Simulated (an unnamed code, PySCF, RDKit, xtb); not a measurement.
# Solving C4H2F+, step by step, part 2 of 2

Task: start from the formula C4H2F+ (charge +1), draw up candidate structures, narrow them down in stages, and characterise the one that lies lowest at 298.15 K.

xtb, the unnamed code and PySCF; isolated molecules. The steps go on from the part before.

## Step 14: Frequencies after a tight-binding relaxation (GFN2-xTB)

File start.xyz:

```xyz
7
c982a
C     -2.417921    -0.986192     0.290993
C     -1.369287    -0.267143     0.127529
C     -0.293375     0.470392    -0.040159
C      0.706891     1.156249    -0.195987
F      1.712385     1.845715    -0.352799
H     -2.363037    -2.080442     0.221166
H     -3.388953    -0.520190     0.503613
```

Started as:

```bash
$ xtb start.xyz --gfn 2 --ohess tight --chrg 1
```

Log, shortened:

```text
[...]
         ::                     SUMMARY                     ::
         :::::::::::::::::::::::::::::::::::::::::::::::::::::
         :: total energy             -13.679071352678 Eh    ::
         :: gradient norm              0.000091072896 Eh/a0 ::
         :: HOMO-LUMO gap              2.190101127177 eV    ::
         ::.................................................::
         :: SCC energy               -13.963097231188 Eh    ::
         :: -> isotropic ES            0.127074788770 Eh    ::
         :: -> anisotropic ES         -0.021254223778 Eh    ::
         :: -> anisotropic XC          0.013345534689 Eh    ::
         :: -> dispersion             -0.002484091734 Eh    ::
         :: repulsion energy           0.284025878511 Eh    ::
         :: add. restraining           0.000000000000 Eh    ::
         :: total charge               1.000000000000 e     ::
         :::::::::::::::::::::::::::::::::::::::::::::::::::::
[...]
          | TOTAL ENERGY              -13.679071352649 Eh   |
          | TOTAL ENTHALPY            -13.634042050248 Eh   |
          | TOTAL FREE ENERGY         -13.667759080797 Eh   |
          | GRADIENT NORM               0.000089764785 Eh/α |
[...]
```

## Step 15: Electronic excitations (TD-B3LYP/def2-SVPD)

An in-house driver calls PySCF's response routines at TD-B3LYP/def2-SVPD; it has no typed input.

Log:

```text
coarse grid: 6672 points
cycle   1  E = -252.7053773690  dE =  1.255e+00  |g| = 5.221e-01  |ddm| = 3.737e+01
cycle   2  E = -252.4436942619  dE =  2.617e-01  |g| = 1.093e+00  |ddm| = 2.645e+00
cycle   3  E = -252.7602489951  dE = -3.166e-01  |g| = 2.231e-01  |ddm| = 2.535e+00
cycle   4  E = -252.7732470234  dE = -1.300e-02  |g| = 9.021e-02  |ddm| = 5.081e-01
cycle   5  E = -252.7749462800  dE = -1.699e-03  |g| = 3.133e-02  |ddm| = 2.005e-01
cycle   6  E = -252.7752307739  dE = -2.845e-04  |g| = 1.046e-02  |ddm| = 7.230e-02
cycle   7  E = -252.7752581115  dE = -2.734e-05  |g| = 1.006e-03  |ddm| = 4.675e-02
cycle   8  E = -252.7752584365  dE = -3.250e-07  |g| = 6.598e-04  |ddm| = 1.449e-02
final grid: 67184 points
cycle   9  E = -252.8196133785  dE = -1.647e-05  |g| = 2.927e-03  |ddm| = 5.488e-01
cycle  10  E = -252.8196090708  dE =  4.308e-06  |g| = 5.253e-03  |ddm| = 1.589e-02
cycle  11  E = -252.8196148301  dE = -5.759e-06  |g| = 1.163e-03  |ddm| = 1.066e-02
cycle  12  E = -252.8196152038  dE = -3.737e-07  |g| = 3.483e-04  |ddm| = 3.841e-03
cycle  13  E = -252.8196152307  dE = -2.690e-08  |g| = 5.122e-05  |ddm| = 1.655e-03
cycle  14  E = -252.8196152315  dE = -8.044e-10  |g| = 1.154e-05  |ddm| = 3.338e-04
converged SCF energy = -252.8196152315

Static polarisability (au): isotropic 47.950, principal 24.309 25.950 93.591

Singlet excitations
state   eV       nm        f      main configurations
  1   2.1248    583.5   0.00000   H->L 1.00
  2   4.7635    260.3   0.00694   H-1->L 0.60, H->L+1 0.38
  3   4.9709    249.4   0.00000   H-2->L 0.99
  4   6.5043    190.6   0.00000   H-1->L+1 0.99
  5   7.3216    169.3   0.94580   H->L+1 0.40, H-1->L 0.22, H-3->L 0.21
  6   7.7338    160.3   0.01100   H->L+2 0.99
  7   8.0995    153.1   0.84468   H-2->L+1 0.34, H-3->L 0.32, H->L+1 0.17
  8   8.4188    147.3   0.00000   H->L+3 0.98

Triplet excitations (Tamm-Dancoff, eV): 1.7830 3.3655 3.6308
```

The roots found:

| excited state | energy (eV) | strength |
| --- | --- | --- |
| 1 | 2.125 | 0.0000 |
| 2 | 4.763 | 0.0069 |
| 3 | 4.971 | 0.0000 |
| 4 | 6.504 | 0.0000 |
| 5 | 7.322 | 0.9458 |
| 6 | 7.734 | 0.0110 |
| 7 | 8.100 | 0.8447 |
| 8 | 8.419 | 0.0000 |

## Step 16: NMR shieldings (GIAO PBE0/pcSseg-1)

An in-house driver calls PySCF's response routines at GIAO PBE0/pcSseg-1; it has no typed input.

Log:

```text
coarse grid: 6672 points
cycle   1  E = -252.5770861924  dE =  1.316e+00  |g| = 5.230e-01  |ddm| = 2.987e+00
cycle   2  E = -252.3763779804  dE =  2.007e-01  |g| = 1.013e+00  |ddm| = 1.039e+00
cycle   3  E = -252.6343919002  dE = -2.580e-01  |g| = 1.925e-01  |ddm| = 7.442e-01
cycle   4  E = -252.6432308248  dE = -8.839e-03  |g| = 9.121e-02  |ddm| = 1.899e-01
cycle   5  E = -252.6450075791  dE = -1.777e-03  |g| = 2.610e-02  |ddm| = 6.545e-02
cycle   6  E = -252.6451943287  dE = -1.867e-04  |g| = 9.222e-03  |ddm| = 2.323e-02
cycle   7  E = -252.6452151515  dE = -2.082e-05  |g| = 1.105e-03  |ddm| = 6.511e-03
cycle   8  E = -252.6452156654  dE = -5.139e-07  |g| = 4.963e-04  |ddm| = 1.571e-03
final grid: 67184 points
cycle   9  E = -252.6822180255  dE = -1.333e-05  |g| = 3.295e-03  |ddm| = 5.932e-02
cycle  10  E = -252.6822151108  dE =  2.915e-06  |g| = 4.795e-03  |ddm| = 5.548e-03
cycle  11  E = -252.6822201602  dE = -5.049e-06  |g| = 1.564e-03  |ddm| = 4.077e-03
cycle  12  E = -252.6822207816  dE = -6.214e-07  |g| = 4.069e-04  |ddm| = 1.237e-03
cycle  13  E = -252.6822208174  dE = -3.583e-08  |g| = 6.166e-05  |ddm| = 2.817e-04
cycle  14  E = -252.6822208181  dE = -7.507e-10  |g| = 2.386e-05  |ddm| = 5.640e-05
converged SCF energy = -252.6822208181

GIAO shielding tensors (ppm)
atom      isotropic    diamagn.    paramagn.     s11        s22        s33       span
  0 C      119.960     266.500    -146.540    -17.499    148.464    228.915    246.414
  1 C     -119.659     253.866    -373.525   -212.159   -134.392    -12.425    199.733
  2 C      144.260     243.556     -99.296     78.746    104.639    249.394    170.648
  3 C      -56.079     272.656    -328.735   -140.999    -31.530      4.293    145.291
  4 F      154.548     467.854    -313.306      6.813    116.154    340.677    333.864
  5 H       23.272      26.977      -3.705     21.835     22.642     25.339      3.504
  6 H       23.273      24.516      -1.243     21.835     22.642     25.342      3.507
```

Isotropic shieldings (absolute, not shifts):

| atoms | shielding (ppm) |
| --- | --- |
| C1 | 120.0 |
| C2 | -119.7 |
| C3 | 144.3 |
| C4 | -56.1 |
| F5 | 154.5 |
| H6 | 23.27 |
| H7 | 23.27 |

## Step 17: One electron fewer at the same geometry (PBE0/def2-TZVPD)

File input.yaml:

```yaml
crystal:
  periodic: [false, false, false]
  atoms:
    - {symbol: C, position_ang: [-2.417921, -0.986192, 0.290993]}
    - {symbol: C, position_ang: [-1.369287, -0.267143, 0.127529]}
    - {symbol: C, position_ang: [-0.293375, 0.470392, -0.040159]}
    - {symbol: C, position_ang: [0.706891, 1.156249, -0.195987]}
    - {symbol: F, position_ang: [1.712385, 1.845715, -0.352799]}
    - {symbol: H, position_ang: [-2.363037, -2.080442, 0.221166]}
    - {symbol: H, position_ang: [-3.388953, -0.520190, 0.503613]}
basis:
  gaussian:
    orbitals: def2-TZVPD
total_charge: 2
magnetization:
  spin_polarized: true
  initial_magnetization: 1
hamiltonian:
  xc: pbe0
```

Started as:

```bash
$ dft run input.yaml --threads 1 --pin off --max-ram 2610MiB --events-out events.jsonl --progress --plain --runs-dir runs
```

Log, shortened:

```text
Warning: RAYON_NUM_THREADS=1 ignored (pool sized by the plan → 1); use --threads N
Functional definition: PBE0
  name "PBE0"
[...]
995 factors; their error is unknown
[...]
mean field -6863.13609541 eV, -252.2155995056 hartree, gradient 5.3e-5 eV, S^2 0.769351; 0 other end points of the search recorded, 0 dependent functions left out
reference -6863.13612321 eV, -252.2156005270 hartree; 17, 16 occupied and 189, 190 virtual orbitals, 995 factors
Total energy: -6863.13612321 eV, -252.2156005270 hartree
```

Run time: 24 s. Hardware: 1 thread of Intel Xeon at 2.50GHz (Skylake/Cascade Lake), shared host.

Difference from the parent: 16.22 eV.

## Step 18: One electron more at the same geometry (PBE0/def2-TZVPD)

File input.yaml:

```yaml
basis:
  gaussian: {orbitals: def2-TZVPD}
crystal:
  periodic: [false, false, false]
  atoms:
    - symbol: C
      position_ang: [-2.417921, -0.986192, 0.290993]
    - symbol: C
      position_ang: [-1.369287, -0.267143, 0.127529]
    - symbol: C
      position_ang: [-0.293375, 0.470392, -0.040159]
    - symbol: C
      position_ang: [0.706891, 1.156249, -0.195987]
    - symbol: F
      position_ang: [1.712385, 1.845715, -0.352799]
    - symbol: H
      position_ang: [-2.363037, -2.080442, 0.221166]
    - symbol: H
      position_ang: [-3.388953, -0.520190, 0.503613]
magnetization: {spin_polarized: true, initial_magnetization: 1}
hamiltonian: {xc: pbe0}
scf: {lower_state_search: off}
```

Started as:

```bash
$ dft run input.yaml --threads 1 --pin off --max-ram 2610MiB --events-out events.jsonl --progress --plain --runs-dir runs
```

Log, shortened:

```text
Warning: RAYON_NUM_THREADS=1 ignored (pool sized by the plan → 1); use --threads N
Functional definition: PBE0
  name "PBE0"
[...]
995 factors; their error is unknown
[...]
mean field -6887.06919312 eV, -253.0951246239 hartree, gradient 7.6e-6 eV, S^2 0.782499; 0 other end points of the search recorded, 0 dependent functions left out
reference -6887.06922720 eV, -253.0951258765 hartree; 18, 17 occupied and 188, 189 virtual orbitals, 995 factors
Total energy: -6887.06922720 eV, -253.0951258765 hartree
Checks for a lower state left out: stability, starts, cluster_reference, orbital_swaps, neighbouring_geometries, increment
```

Run time: 17 s. Hardware: 1 thread of Intel Xeon at 2.50GHz (Skylake/Cascade Lake), shared host.

Parent less the species with the added electron: 7.71 eV.

## Step 19: The triplet at the same geometry (PBE0/def2-TZVPD)

Changes to input.yaml since step 18:

```diff
@@ -1,3 +1 @@
-basis:
-  gaussian: {orbitals: def2-TZVPD}
 crystal:
@@ -19,4 +17,10 @@
       position_ang: [-3.388953, -0.520190, 0.503613]
-magnetization: {spin_polarized: true, initial_magnetization: 1}
-hamiltonian: {xc: pbe0}
-scf: {lower_state_search: off}
+basis:
+  gaussian:
+    orbitals: def2-TZVPD
+total_charge: 1
+magnetization:
+  spin_polarized: true
+  initial_magnetization: 2
+hamiltonian:
+  xc: pbe0
```

Started as:

```bash
$ dft run input.yaml --threads 1 --pin off --max-ram 2610MiB --events-out events.jsonl --progress --plain --runs-dir runs
```

Log, shortened:

```text
Warning: RAYON_NUM_THREADS=1 ignored (pool sized by the plan → 1); use --threads N
Functional definition: PBE0
  name "PBE0"
[...]
995 factors; their error is unknown
[...]
mean field -6877.72923691 eV, -252.7518875640 hartree, gradient 3.5e-5 eV, S^2 2.039458; 0 other end points of the search recorded, 0 dependent functions left out
reference -6877.72926725 eV, -252.7518886791 hartree; 18, 16 occupied and 188, 190 virtual orbitals, 995 factors
Total energy: -6877.72926725 eV, -252.7518886791 hartree
```

It took 22 s on 1 thread of Intel Xeon at 2.50GHz (Skylake/Cascade Lake), shared host.

It lies 1.63 eV above the singlet.

## Step 20: Stability of the closed-shell solution (PBE0/def2-SVP)

File input.py:

```python
# C=C=C=[C+]F
from pyscf import gto, dft

mol = gto.Mole()
mol.atom = '''
C     -2.417921    -0.986192     0.290993
C     -1.369287    -0.267143     0.127529
C     -0.293375     0.470392    -0.040159
C      0.706891     1.156249    -0.195987
F      1.712385     1.845715    -0.352799
H     -2.363037    -2.080442     0.221166
H     -3.388953    -0.520190     0.503613
'''
mol.charge = 1
mol.max_memory = 1860
mol.basis = 'def2-svp'
mol.verbose = 3
mol.build()

mf = dft.RKS(mol)
mf.xc = 'pbe0'
mf = mf.density_fit(auxbasis='def2-universal-jkfit')
mf.grids.level = 3
mf.max_cycle = 100
mf.kernel()
if not mf.converged:
    mf = mf.newton().run(mf.mo_coeff, mf.mo_occ)

e_final = mf.e_tot
print('Final energy', e_final)
mo_i, mo_e, stable_i, stable_e = mf.stability(internal=True, external=True, return_status=True)
print('stable: internal', stable_i, 'external', stable_e)
```

Started as:

```bash
$ OMP_NUM_THREADS=1 python input.py
```

Log:

```text
converged SCF energy = -252.522922051111
Final energy -252.52292205111132
<class 'pyscf.df.df_jk.DFRKS'> wavefunction is stable in the internal stability analysis
<class 'pyscf.df.df_jk.DFRKS'> wavefunction is stable in the real -> complex stability analysis
<class 'pyscf.df.df_jk.DFRKS'> wavefunction is stable in the RHF/RKS -> UHF/UKS stability analysis
stable: internal True external True
```

## Step 21: Results

This closing draws on all 2 parts.

```
                                                      quantity                                                                    value
                                        lowest structure found                                                C=C=C=[C+]F, singlet, C2v
                                                 next finalist                          [CH+]=C=C=CF, singlet, 6.4 kcal/mol higher in G
                     share at equilibrium, among the finalists                                                                  100.0 %
                                                        funnel  31 starts, 17 minima at GFN2-xTB, 9 screening runs, 3 relaxed, 2 ranked
harmonic wavenumbers, lowest and highest (PBE0-D3(BJ)/pcseg-1)                                                        133 and 3196 cm⁻¹
                           rotational constants, same geometry                                             9.378, 0.06659, 0.06612 cm⁻¹
                                 HOMO energy (PBE0/def2-TZVPD)                                                                -13.92 eV
                                 LUMO energy (PBE0/def2-TZVPD)                                                                 -9.82 eV
                               HOMO–LUMO gap (PBE0/def2-TZVPD)                                                                  4.10 eV
                        lowest excitation (TD-B3LYP/def2-SVPD)                                                      2.12 eV (f = 0.000)
                  strongest of the states computed, same level                                                      7.32 eV (f = 0.946)
           lowest triplet excitation, same level, Tamm-Dancoff                                                                  1.78 eV
                                    vertical ionisation energy                                                                 16.22 eV
                vertical recombination energy (electron added)                                                                  7.71 eV
                                 vertical triplet less singlet                                                                 +1.63 eV
```

What this shows: The lowest structure found is `C=C=C=[C+]F`. Among the finalists first place is clear (6.4 kcal/mol); structures outside the list aren't covered. GFN2-xTB, HF/STO-3G, r2SCAN-D4/def2-SVP, PBE0-D3(BJ)/pcseg-1, HF/def2-SVP and MP2/def2-SVP already put its bonding pattern lowest among the structures in one piece. A large T1 diagnostic among the finalists warns that one reference determinant may not suffice. It concerns: the winner; the finalist [CH+]=C=C=CF (singlet). Lowest found is not proven lowest: the search is finite, and each finalist counts with one conformer. Patterns outside the rules of the enumeration were met only by chance.
